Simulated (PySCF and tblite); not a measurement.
Values are calculated unless marked as measured or tabulated.
System: C₄H₇NO, numbered as in [CH2:1]=[CH:2][C:3](=[O:4])[NH:5][CH3:6].

Geometries: GFN2-xTB; energies: PBE0/pcSseg-1 + D3(BJ); zero-point and thermal terms from GFN2-xTB harmonic modes (soft modes blended into free rotors). Rate constants are transition-state-theory values, counting equivalent paths, without tunnelling. Programs: tblite and PySCF.

(1) What barrier does the rotation about the C2–C3 bond (torsion C1–C2–C3–O4 from 0° to 146°, rising) meet, and how fast is it at 298 K?

Answers

(1) The electronic barrier is 5.2 kcal/mol and ΔG‡(298 K) 5.3 kcal/mol, over a C1 saddle with an imaginary mode of 93i cm⁻¹ (GFN2-xTB). With 2 equivalent paths, k is 1.5×10⁹ s⁻¹, a mean lifetime of the start of 680 ps against this motion. The end lies 1.9 kcal/mol above the start in free energy.

Time and hardware: the run behind this (13 atoms in its input) needed 28 s of wall time on one thread of AMD EPYC 9R45, with a peak memory of 0.67 GiB. The host was shared, so the time is rough.
